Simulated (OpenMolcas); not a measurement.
# A workflow on SF2 (sulfur difluoride)

Aim: a single-point energy (HF/ANO-S-MB), then the vertical excitations (CASSCF(6,5)/ANO-S-VDZP), then the excited states (CASPT2(6,5)/ANO-S-VDZP) of SF2 (sulfur difluoride). 

The calculation is run with OpenMolcas 26.06.

**1. The system as given**

SF2: 3 atoms, total charge 0, spin state singlet. As SMILES, `FSF`. Geometry: relaxed at PBE0-D4/def2-TZVP.

Bond lengths: F1–S2 1.590 Å, S2–F3 1.590 Å. Angles: F1–S2–F3 98.6°.

**2. The energy at HF/ANO-S-MB (run 1)**

input.xyz reads:

```xyz
3

F      0.440140     1.116450     0.365400
S     -0.601990     0.126530    -0.315250
F      0.161840    -1.242970    -0.050150
```

step1.input reads:

```
&GATEWAY
  Coord
  input.xyz
  Basis
  ANO-S-MB
  Group
  NoSym

&SEWARD

&SCF
  PrOrbitals
  0
```

Launch:

```sh
$ export MOLCAS_MEM=1860
$ pymolcas step1.input > step1.log
```

Standard output:

```text
--- Start Module: gateway ---
[...]
--- Stop Module: gateway /rc=_RC_ALL_IS_WELL_ ---
--- Start Module: seward ---
[...]
      Basis functions           19
--- Stop Module: seward /rc=_RC_ALL_IS_WELL_ ---
[...]
--- Start Module: scf ---
[...]
       Convergence after   9 Iterations
[...]
::    Total SCF energy                               -596.1559705642
[...]
      Total spin, S                                     0.0000000000
[...]
      Total electronic charge=   34.000000
      Total            charge=   -0.000000
[...]
      Dipole Moment (debye):
      Origin of the operator (angstrom)=   -0.1116    0.0235   -0.0585
                   X= -1.3123E+00               Y=  2.7581E-01               Z= -6.8721E-01           Total=  1.5068E+00
      Quadrupole Moment (debye*angstrom):
[...]
--- Stop Module: scf /rc=_RC_ALL_IS_WELL_ ---
[...]
```

Run time: 2.6 s. Hardware: 1 thread of Arm Neoverse N1, shared host; peak memory 0.37 GiB.

**3. The excited states at CASSCF(6,5)/ANO-S-VDZP (RICD fitting, 3 states averaged) (run 2)**

input.xyz is that of step 2.

step2.input reads:

```
&GATEWAY
  Coord=input.xyz
  Basis=ANO-S-MB
  Group=NoSym

&SEWARD

&RASSCF
  FileOrb=$CurrDir/step1.ScfOrb
  Spin=1
  Nactel=6 0 0
  Inactive=14
  Ras2=5
  CIRoot=3 3 1
  OrbListing=Nothing
>>> COPY $Project.RunFile RUNFIL1
>>> COPY $Project.RasOrb INPORB

&GATEWAY
  Coord=input.xyz
  Basis=ANO-S-VDZP
  Group=NoSym
  RICD

&SEWARD
>>> COPY $Project.RunFile RUNFIL2

&EXPBAS

&RASSCF
  FileOrb=$Project.ExpOrb
  Spin=1
  Nactel=6 0 0
  Inactive=14
  Ras2=5
  CIRoot=3 3 1
  OrbListing=Nothing
```

Launch:

```sh
$ export MOLCAS_MEM=1860
$ pymolcas step2.input > step2.log
```

Standard output (excerpt; [...] marks lines left out):

```text
[...]
      Basis functions           19
[...]
      Number of active orbitals                  5
[...]
      Spin quantum number                      0.0
[...]
      Active orbitals                            5
[...]
      Number of CSFs                            50
[...]
      Number of root(s) required                 3
[...]
      Convergence after 11 iterations
[...]
      printout of CI-coefficients larger than  0.05 for root  1
      energy=    -596.206952
      conf/sym  11111     Coeff  Weight
             1  22200  -0.97270 0.94615
             9  2u20d   0.06097 0.00372
            15  u22d0  -0.05806 0.00337
            23  20220   0.08019 0.00643
            26  20202   0.07784 0.00606
            30  ud2ud  -0.14390 0.02071
[...]
      Natural orbitals and occupation numbers for root  1
      sym 1:   1.955458   1.951936   1.996200   0.045832   0.050573
      Natural orbitals and occupation numbers for root  2
      sym 1:   1.968433   1.957574   1.000000   0.995866   0.078127
      Natural orbitals and occupation numbers for root  3
      sym 1:   1.950117   1.967225   1.000000   0.092496   0.990162
      ************************************************************************************************************************
      *                                                    Final results                                                     *
[...]
::    RASSCF root number  1 Total energy:   -596.20695200
::    RASSCF root number  2 Total energy:   -595.98918919
::    RASSCF root number  3 Total energy:   -595.96068595
[...]
      Basis functions           46
[...]
      Convergence after 17 iterations
[...]
      Natural orbitals and occupation numbers for root  1
      sym 1:   1.988127   1.970960   1.990782   0.027225   0.022908
      Natural orbitals and occupation numbers for root  2
      sym 1:   1.992125   1.988025   1.000000   1.001667   0.018183
      Natural orbitals and occupation numbers for root  3
      sym 1:   1.990584   1.977012   1.000000   0.030213   1.002192
      ************************************************************************************************************************
      *                                                    Final results                                                     *
[...]
::    RASSCF root number  1 Total energy:   -596.40761336
::    RASSCF root number  2 Total energy:   -596.24800167
::    RASSCF root number  3 Total energy:   -596.18155380
[...]
```

Run time: 9.9 s. Hardware: 1 thread of Arm Neoverse N1, shared host; peak memory 0.37 GiB.

The roots found:

```
excited state  energy (eV)
            1        4.343
            2        6.151
```

**4. The excited states at CASPT2(6,5)/ANO-S-VDZP (RICD fitting, ipea shift 0.25 Eh, pt2 variant MS, 3 states averaged) (run 3)**

input.xyz is that of step 3.

step3.input reads:

```
>>> EXPORT MOLCAS_PRINT=2
&GATEWAY
Coord=input.xyz
Basis=ANO-S-VDZP
Group=NoSym
RICD
&SEWARD
&RASSCF
FileOrb=$CurrDir/step2.RasOrb
Spin=1
Nactel=6 0 0
Inactive=14
Ras2=5
CIRoot=3 3 1
OrbListing=Nothing
&CASPT2
Multistate=all
Imaginary=0.2
&RASSI
NrOfJobIphs=1 all
IphNames
JOBMIX
EJob
```

Launch:

```sh
$ export MOLCAS_MEM=1860
$ pymolcas step3.input > step3.log
```

Standard output (excerpt; [...] marks lines left out):

```text
--- Start Module: gateway ---
[...]
      Basis functions           46
[...]
      Number of active orbitals                  5
[...]
      Spin quantum number                      0.0
[...]
      Active orbitals                            5
[...]
      Number of CSFs                            50
[...]
      Number of root(s) required                 3
[...]
      Convergence after  4 iterations
[...]
      printout of CI-coefficients larger than  0.05 for root  1
      energy=    -596.407613
      conf/sym  11111     Coeff  Weight
             1  22200  -0.98732 0.97479
             6  22002   0.05738 0.00329
            23  20220   0.09323 0.00869
            26  20202   0.05327 0.00284
            30  ud2ud  -0.07513 0.00564
[...]
      Natural orbitals and occupation numbers for root  1
      sym 1:   1.988126   1.970961   1.990782   0.027223   0.022908
      Natural orbitals and occupation numbers for root  2
      sym 1:   1.992123   1.988026   1.000000   1.001666   0.018185
      Natural orbitals and occupation numbers for root  3
      sym 1:   1.990584   1.977012   1.000000   0.030212   1.002192
      ************************************************************************************************************************
      *                                                    Final results                                                     *
[...]
::    RASSCF root number  1 Total energy:   -596.40761296
::    RASSCF root number  2 Total energy:   -596.24800285
[...]
      Dipole Moment (debye):
      Origin of the operator (angstrom)=   -0.1116    0.0235   -0.0585
                   X= -2.2770E+00               Y=  4.7858E-01               Z= -1.1924E+00           Total=  2.6145E+00
      Quadrupole Moment (debye*angstrom):
[...]
::    MS-CASPT2 Root  3     Total energy:   -596.73215211
[...]
::    RASSI State    1     Total energy:    -596.91612375737373
::    RASSI State    2     Total energy:    -596.78825292264810
::    RASSI State    3     Total energy:    -596.73215210988428
[...]
  SPIN-FREE ENERGIES:
  (Shifted by EMIN (a.u.) =       -596.9161237574)
 SF State       Relative EMIN(au)   Rel lowest level(eV)    D:o, cm**(-1)
     1             0.0000000000        0.0000000000              0.0000
     2             0.1278708347        3.4795426733          28064.4043
     3             0.1839716475        5.0061235581          40377.1095
[...]
--- Stop Module: rassi /rc=_RC_ALL_IS_WELL_ ---
[...]
```

Wall time 6 s (1 thread of Arm Neoverse N1, shared host); peak memory 0.083 GiB.

The roots found:

| excited state | energy (eV) | strength |
| --- | --- | --- |
| 1 | 3.480 | 0.0000 |
| 2 | 5.006 | 0.0185 |

**5. Results**

| quantity | value |
| --- | --- |
| run 1, HF/ANO-S-MB: total energy | -596.15597 Eh |
| run 1, HF/ANO-S-MB: dipole moment | 1.51 D |
| run 1, HF/ANO-S-MB: HOMO energy | -12.18 eV |
| run 1, HF/ANO-S-MB: LUMO energy | 3.34 eV |
| run 1, HF/ANO-S-MB: HOMO–LUMO gap | 15.52 eV |
| run 2, CASSCF(6,5)/ANO-S-VDZP: energy of the lowest of 3 roots | -596.40761 Eh |
| run 2, CASSCF(6,5)/ANO-S-VDZP: dipole moment (CASSCF density) | 1.57 D |
| run 2, CASSCF(6,5)/ANO-S-VDZP: lowest excitation energy within this active space | 4.34 eV |
| run 3, CASPT2(6,5)/ANO-S-VDZP: energy of the lowest of 3 roots | -596.91612 Eh |
| run 3, CASPT2(6,5)/ANO-S-VDZP: dipole moment (CASSCF density) | 1.57 D |
| run 3, CASPT2(6,5)/ANO-S-VDZP: lowest excitation energy within this active space | 3.48 eV |

What this shows: The brightest of the 2 transitions from the ground state lies at 5.01 eV (248 nm, f = 0.019); the lowest, at 3.48 eV, has f = 0.000.
